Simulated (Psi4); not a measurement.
# doublet C2H5N+: levels of theory compared

We compute a comparison of 3 runs (UHF/STO-3G, UB3LYP/6-31G*, U-wB97X-V/def2-SVPD) of doublet C2H5N+. 

The results are computed with Psi4 1.11.

### Step 1. The structure to begin with

C2H5N+: 8 atoms, total charge +1, spin state doublet. SMILES of the parent species: `C1CN1`. The coordinates come from a PBE0-D4/def2-TZVP relaxation. That shape belongs to the parent species and isn't relaxed for this state.

Bond lengths: C1–C2 1.474 Å, C1–N3 1.458 Å, C2–N3 1.458 Å, C1–H4 1.085 Å, C1–H5 1.084 Å, C2–H6 1.084 Å, C2–H7 1.085 Å, N3–H8 1.013 Å. Some angles: C1–C2–N3 59.6°, C2–C1–N3 59.6°, C1–N3–C2 60.7°, C1–C2–H6 119.8°, C1–C2–H7 117.8°, N3–C2–H6 114.9°, N3–C2–H7 118.8°, C2–C1–H4 117.8°, C2–C1–H5 119.8°, N3–C1–H4 118.8°.

### Step 2. Energy and gradient at UHF/STO-3G (run 1)

Input file c2h5n.inp:

```
memory 2200 MB

molecule geom {
  1 2
  C
  C 1 r2
  N 1 r3 2 a3
  H 1 r4 3 a4 2 d4
  H 1 r5 4 a5 3 d5
  H 2 r6 3 a6 1 d6
  H 2 r7 6 a7 3 d7
  H 3 r8 1 a8 5 d8

  r2 = 1.474395
  r3 = 1.45824
  a3 = 59.63293
  r4 = 1.085386
  a4 = 118.83205
  d4 = 107.1674
  r5 = 1.084355
  a5 = 114.75786
  d5 = -141.53611
  r6 = 1.084356
  a6 = 114.89004
  d6 = 111.35062
  r7 = 1.085381
  a7 = 114.76014
  d7 = -143.07604
  r8 = 1.013479
  a8 = 110.35909
  d8 = 146.09602
  units angstrom
  symmetry c1
  no_reorient
  no_com
}

set basis STO-3G
set reference uhf
set puream true
set e_convergence 1e-09
set d_convergence 1e-08
set scf_type pk
set maxiter 100

e, wfn = gradient("scf", return_wfn=True)
oeprop(wfn, "MULLIKEN_CHARGES", "MAYER_INDICES", "DIPOLE", title="SCF")
```

On the command line:

```sh
psi4 c2h5n.inp c2h5n.out -n 1
```

c2h5n.out:

```text
[...]
  Running in c1 symmetry.
[...]
  Nuclear repulsion =   76.577793523299349
[...]
  Multiplicity = 2
[...]
  Nalpha       = 12
  Nbeta        = 11
[...]
    Number of basis functions: 20
[...]
   @UHF iter   1:  -131.05605017408516   -1.91374e+00   1.47763e-02 DIIS/ADIIS
[...]
   @UHF iter  15:  -131.13962544300449   -5.11591e-13   5.29413e-09 DIIS
[...]
   @S^2 Observed:                7.574815120E-01
[...]
  @UHF Final Energy:  -131.13962544300449
   => Energetics <=
    Nuclear Repulsion Energy =             76.5777935232993485
    One-Electron Energy =                -321.0606283294060859
    Two-Electron Energy =                 113.3432093631022326
    Total Energy =                       -131.1396254430044905
  UHF NO Occupations:
  HONO-2 :   10  A 1.9989800
  HONO-1 :   11  A 1.9980482
  HONO-0 :   12  A 1.0000000
  LUNO+0 :   13  A 0.0019518
  LUNO+1 :   14  A 0.0010200
[...]
  -Total Gradient:
     Atom            X                  Y                   Z
    ------   -----------------  -----------------  -----------------
       1       -0.029027824147     0.034678711386     0.038455429215
       2       -0.029021107050     0.034669804607    -0.038453502511
       3        0.035030882059     0.003965108052     0.000001798330
       4        0.006914376564    -0.012434270514     0.009743974444
       5       -0.007942294463     0.004724074034     0.001254623603
       6       -0.007940812428     0.004733824504    -0.001251722478
       7        0.006916386437    -0.012434458375    -0.009751812094
       8        0.025070393028    -0.057902793692     0.000001211490
[...]
```

It took 1.4 s on 1 thread of Intel Xeon 6975P-C (Granite Rapids), shared host; peak memory 0.18 GiB.

### Step 3. Energy and forces at UB3LYP/6-31G(d) (Cartesian functions) (run 2)

Input file c2h5n.py:

```python
import psi4

psi4.set_memory(2200000000)
psi4.set_num_threads(1)
psi4.set_output_file('psi4.out', False)

geom = psi4.geometry("""
1 2
C
C 1 1.474395
N 1 1.45824 2 59.63293
H 1 1.085386 3 118.83205 2 107.1674
H 1 1.084355 4 114.75786 3 -141.53611
H 2 1.084356 3 114.89004 1 111.35062
H 2 1.085381 6 114.76014 3 -143.07604
H 3 1.013479 1 110.35909 5 146.09602
symmetry c1
no_reorient
no_com
""")

psi4.set_options({
    'basis': '6-31G*',
    'reference': 'uks',
    'puream': False,
    'e_convergence': 1e-09,
    'd_convergence': 1e-08,
    'scf_type': 'pk',
    'dft_radial_points': 99,
    'dft_spherical_points': 590,
    'maxiter': 100,
})

result, w = psi4.gradient('b3lyp', return_wfn=True)
psi4.oeprop(w, 'LOWDIN_CHARGES', 'MULLIKEN_CHARGES', 'QUADRUPOLE', title='B3LYP')
print('gradient / Eh bohr^-1')
print(result.np.round(6))
print(f'energy = {w.energy():.10f} Eh')
```

On the command line:

```sh
python c2h5n.py
```

psi4.out:

```text
[...]
  Running in c1 symmetry.
[...]
  Nuclear repulsion =   76.577793523299349
[...]
  Multiplicity = 2
[...]
  Nalpha       = 12
  Nbeta        = 11
[...]
    Number of basis functions: 55
[...]
   @UKS iter   1:  -133.48307774355101    1.46324e-01   7.35874e-03 ADIIS/DIIS
[...]
   @UKS iter  14:  -133.56741037070984   -6.25278e-13   1.66699e-09 DIIS
[...]
   @S^2 Observed:                7.528012422E-01
[...]
  @UKS Final Energy:  -133.56741037070984
   => Energetics <=
    Nuclear Repulsion Energy =             76.5777935232993485
    One-Electron Energy =                -323.8378404822571497
    Two-Electron Energy =                 129.2976201589176526
    DFT Exchange-Correlation Energy =     -15.6049835706697007
    Empirical Dispersion Energy =           0.0000000000000000
    VV10 Nonlocal Energy =                  0.0000000000000000
    Total Energy =                       -133.5674103707098368
  UHF NO Occupations:
  HONO-2 :   10  A 1.9997875
  HONO-1 :   11  A 1.9992521
[...]
  -Total Gradient:
     Atom            X                  Y                   Z
    ------   -----------------  -----------------  -----------------
       1       -0.019578563535    -0.002944788643     0.033256900465
       2       -0.019574735007    -0.002948256179    -0.033257670223
       3        0.047278015775     0.044884004351     0.000002590664
       4        0.002263412446    -0.010324068163     0.008387713052
       5       -0.006709607208     0.007168029748    -0.003370054067
       6       -0.006708384399     0.007174545872     0.003372141079
       7        0.002264690567    -0.010323451667    -0.008392915777
       8        0.000767383200    -0.032686522942     0.000001295406
[...]
```

Standard output:

```text
gradient / Eh bohr^-1
[[-1.9579e-02 -2.9450e-03  3.3257e-02]
 [-1.9575e-02 -2.9480e-03 -3.3258e-02]
 [ 4.7278e-02  4.4884e-02  3.0000e-06]
 [ 2.2630e-03 -1.0324e-02  8.3880e-03]
 [-6.7100e-03  7.1680e-03 -3.3700e-03]
 [-6.7080e-03  7.1750e-03  3.3720e-03]
 [ 2.2650e-03 -1.0323e-02 -8.3930e-03]
 [ 7.6700e-04 -3.2687e-02  1.0000e-06]]
energy = -133.5674103707 Eh
```

It took 19 s on 1 thread of Intel Xeon 6975P-C (Granite Rapids), shared host; peak memory 0.94 GiB.

### Step 4. The energy at U-wB97X-V/def2-SVPD (run 3)

Input file c2h5n.xyz:

```xyz
8
C2H5N
C     -0.441950     0.372860    -0.526630
C      0.701820     0.041300     0.342680
N     -0.646410    -0.379240     0.705850
H     -0.523890    -0.146250    -1.476300
H     -0.850360     1.377350    -0.521460
H      1.130680     0.803020     0.984310
H      1.406100    -0.705720    -0.009460
H     -0.775990    -1.363310     0.501020
```

Input file run.py:

```python
import numpy as np
from ase.calculators.psi4 import Psi4
from ase.io import read

a = read('c2h5n.xyz')
calc = Psi4(atoms=a, method='wb97x-v', basis='def2-SVPD', memory='2200MB', num_threads=1, charge=1, multiplicity=2, label='psi4-calc', reference='uks')
calc.psi4.set_options({'puream': True, 'e_convergence': 1e-09, 'd_convergence': 1e-08, 'scf_type': 'pk', 'dft_radial_points': 99, 'dft_spherical_points': 590, 'maxiter': 100})
a.calc = calc

print(f'energy: {a.get_potential_energy():.6f} eV')
```

On the command line:

```sh
python run.py
```

psi4-calc.dat:

```text
[...]
  Running in c1 symmetry.
[...]
  Nuclear repulsion =   76.577779518895539
[...]
  Multiplicity = 2
[...]
  Nalpha       = 12
  Nbeta        = 11
[...]
    Number of basis functions: 100
[...]
   @UKS iter   1:  -133.38491585598970    7.55322e-02   2.70122e-03 ADIIS/DIIS
[...]
   @UKS iter  14:  -133.43256137213686   -3.75167e-12   4.58653e-09 DIIS
[...]
   @S^2 Observed:                7.537005928E-01
[...]
  @UKS Final Energy:  -133.43256137213686
   => Energetics <=
    Nuclear Repulsion Energy =             76.5777795188955395
    One-Electron Energy =                -323.5728989945572494
    Two-Electron Energy =                 126.7105812551777433
    DFT Exchange-Correlation Energy =     -13.2402403847644621
    Empirical Dispersion Energy =           0.0000000000000000
    VV10 Nonlocal Energy =                  0.0922172331115724
    Total Energy =                       -133.4325613721368597
  UHF NO Occupations:
  HONO-2 :   10  A 1.9996696
  HONO-1 :   11  A 1.9989513
[...]
 Multipole Moments:
 ------------------------------------------------------------------------------------
     Multipole            Electronic (a.u.)      Nuclear  (a.u.)        Total (a.u.)
 ------------------------------------------------------------------------------------
 L = 1.  Multiply by 2.5417464519 to convert [e a0] to [Debye]
 Dipole X            :         -0.8750504            0.9675909            0.0925405
 Dipole Y            :         -0.3448164            0.0092730           -0.3355435
 Dipole Z            :          1.0197872           -1.2695430           -0.2497558
 Magnitude           :                                                    0.4284053
[...]
```

Standard output:

```text
energy: -3630.884936 eV
```

Wall time 2.1 min (1 thread of Intel Xeon 6975P-C (Granite Rapids), shared host); peak memory 1.2 GiB.

### Step 5. All runs side by side

```tsv
run	level	Cartesian functions	integration grid	energy (Eh)	HOMO energy (eV)	LUMO energy (eV)	⟨S²⟩	wall time
1	UHF/STO-3G	no	–	-131.139625	-19.93	-4.88	0.757	1.4 s
2	UB3LYP/6-31G* (Cartesian functions)	yes	99 radial × 590 angular	-133.567410	-16.31	-12.50	0.753	19 s
3	U-wB97X-V/def2-SVPD	no	99 radial × 590 angular	-133.432561	-19.16	-9.97	0.754	2.1 min
```

### Step 6. What came out

```
                                 quantity          value
                      run 3: total energy  -133.43256 Eh
run 3: HOMO energy (highest over α and β)      -19.16 eV
 run 3: LUMO energy (lowest over α and β)       -9.97 eV
                              run 3: ⟨S²⟩          0.754
```

Totals of different functionals can't be ranked against each other. In run 1 the basis is minimal, so the values are rough. All runs together took 2.4 min, the longest 2.1 min.
